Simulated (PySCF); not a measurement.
# One shape, several levels: doublet [SF4]+

Aim: a comparison of 5 runs (UHF/3-21G, U-wB97M-V/6-311+G**, UBHLYP/6-311+G**, UCAM-B3LYP/6-311+G**, UM06-2X/6-311+G**) of doublet [SF4]+. Input form: a Python script.

Program for the calculation: PySCF 2.14.0.

1 further run of the same task is left out (set aside as unsound or not needed). Runs told in other sessions of the task aren't counted.

**1. The system as given**

[SF4]+: 5 atoms, total charge +1, spin state doublet. SMILES of the parent species: `FS(F)(F)F`. Geometry: relaxed at PBE0-D4/def2-TZVP. That shape belongs to the parent species and isn't relaxed for this state.

Bond lengths: F1–S2 1.553 Å, S2–F3 1.649 Å, S2–F4 1.649 Å, S2–F5 1.553 Å. Angles: F1–S2–F3 87.6°, F1–S2–F4 87.6°, F1–S2–F5 101.3°, F3–S2–F4 172.5°, F3–S2–F5 87.6°, F4–S2–F5 87.6°.

**2. A single-point energy at UHF/3-21G (run 1)**

input.py reads:

```python
from pyscf import gto, scf

mol = gto.M(
    atom='''
F     -1.060514    -0.430858     2.216271
S      0.120942    -0.675388    -0.459203
F      2.903942    -0.873053     0.928611
F     -2.721395    -0.146076    -1.621763
F      0.757024     2.125186    -1.064105
''',
    unit='bohr',
    max_memory=1860,
    basis='3-21g',
    charge=1,
    verbose=3,
    spin=1,
)

myscf = scf.UHF(mol)
myscf.conv_tol = 1e-10
myscf.kernel()
if not myscf.converged:
    myscf = myscf.newton().run(myscf.mo_coeff, myscf.mo_occ)

e_tot = myscf.e_tot
print('Final energy', e_tot)
```

Started as:

```console
OMP_NUM_THREADS=1 python input.py
```

Output:

```text
converged SCF energy = -790.539342040899  <S^2> = 0.86017339  2S+1 = 2.1072953
Final energy -790.5393420408986
```

Wall time 0.7 s (1 thread of Arm Neoverse V2, shared host); peak memory 0.11 GiB.

**3. The energy at U-wB97M-V/6-311+G(d,p) (run 2)**

calc.py reads:

```python
from pyscf import gto, dft

mol = gto.M(
    atom='''
F       -0.561200      -0.228000       1.172800
S        0.064000      -0.357400      -0.243000
F        1.536700      -0.462000       0.491400
F       -1.440100      -0.077300      -0.858200
F        0.400600       1.124600      -0.563100
''',
    charge=1,
    max_memory=1860,
    spin=1,
    basis='6-311+g**',
    verbose=4,
)

mf = dft.UKS(mol, xc='wb97m-v')
mf.nlcgrids.level = 1
mf.conv_tol = 1e-10
mf.grids.level = 5
mf.kernel()
if not mf.converged:
    mf = mf.newton().run(mf.mo_coeff, mf.mo_occ)

e_final = mf.e_tot
print('E = %.10f Eh' % e_final)
```

Started as:

```console
OMP_NUM_THREADS=1 python calc.py
```

Output:

```text
PySCF version 2.14.0

[... 129 lines left out ...]
converged SCF energy = -797.011992497079  <S^2> = 0.76072994  2S+1 = 2.0107013
E = -797.0119924971 Eh
```

Wall time 3.1 min (1 thread of Arm Neoverse V2, shared host); peak memory 0.74 GiB.

Runs 3 to 4 aren't shown in full; the table further down has their settings and results.

**4. The energy at UM06-2X/6-311+G(d,p) (run 5)**

input.py reads:

```python
from pyscf import gto, dft

system = gto.M(
    atom='''
F   -0.561200  -0.228000   1.172800
S    0.064000  -0.357400  -0.243000
F    1.536700  -0.462000   0.491400
F   -1.440100  -0.077300  -0.858200
F    0.400600   1.124600  -0.563100
''',
    basis='6-311+g**',
    verbose=3,
    max_memory=1860,
    charge=1,
    spin=1,
)

mf = dft.UKS(system)
mf.xc = 'm06-2x'
mf.conv_tol = 1e-10
mf.grids.level = 5
mf.kernel()
if not mf.converged:
    mf = mf.newton().run(mf.mo_coeff, mf.mo_occ)

e_final = mf.e_tot
print(f'total energy: {e_final:.8f} hartree')
```

Started as:

```console
OMP_NUM_THREADS=1 python input.py
```

Output:

```text
WARN: HOMO -0.346988782161318 >= LUMO -0.34698878216129

converged SCF energy = -796.958634985037  <S^2> = 0.76380464  2S+1 = 2.0137573
total energy: -796.95863499 hartree
```

Run time: 2 min. Hardware: 1 thread of Arm Neoverse V2, shared host; peak memory 0.7 GiB.

**5. All runs side by side**

| run | level | integration grid | nlc grid | energy (Eh) | HOMO energy (eV) | LUMO energy (eV) | ⟨S²⟩ | wall time |
| --- | --- | --- | --- | --- | --- | --- | --- | --- |
| 1 | UHF/3-21G | – | – | -790.539342 | -23.87 | -9.92 | 0.860 | 0.7 s |
| 2 | U-wB97M-V/6-311+G** | 5 | 1 | -797.011992 | -21.81 | -13.52 | 0.761 | 3.1 min |
| 3 | UBHLYP/6-311+G** | 5 | – | -796.950002 | -21.55 | -14.44 | 0.777 | 55 s |
| 4 | UCAM-B3LYP/6-311+G** | 5 | – | -797.045619 | -21.15 | -14.53 | 0.763 | 74 s |
| 5 | UM06-2X/6-311+G** | 5 | – | -796.958635 | -21.23 | -14.78 | 0.764 | 2 min |

**6. What came out**

| quantity | value |
| --- | --- |
| run 5: total energy | -796.95863 Eh |
| run 5: HOMO energy (highest over α and β) | -21.23 eV |
| run 5: LUMO energy (lowest over α and β) | -14.78 eV |
| run 5: ⟨S²⟩ | 0.764 |

What this shows: Totals of different functionals can't be ranked against each other. Spin contamination of the reference: run 1 ⟨S²⟩ = 0.86. All runs together took 7.3 min, the longest 3.1 min.
